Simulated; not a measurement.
Stretching the Si1–O2 bond in SiO (multiplicity 1 held). Energies count from the point at 1.513 Å.


U- levels take the lowest unrestricted solution at each point, which mixes spins at long bonds. Active spaces are followed from rest. Curves can end on different states.

Correlated levels freeze the cores.

Run with an electronic-structure code (Gaussian orbitals). Each number belongs to the level named beside it.

Question: Predict the energy at R = 6.053 Å from U-SCS-MP2/cc-pV(T+d)Z.

Answer: 191.3 kcal/mol

Question: What is the computed energy at R = 6.053 Å (FIC-MRCISD+Q on CASSCF(10,8)/cc-pV(T+d)Z)?

Answer: 182.6 kcal/mol

Question: Give the energy at R = 6.053 Å at the level FIC-NEVPT4(SD) on CASSCF(10,8)/cc-pV(T+d)Z.

Answer: 180.9 kcal/mol

Doubts at one or more of the structures used: a spin-contaminated determinant (U-SCS-MP2/cc-pV(T+d)Z).

The program is a code for electronic structure.
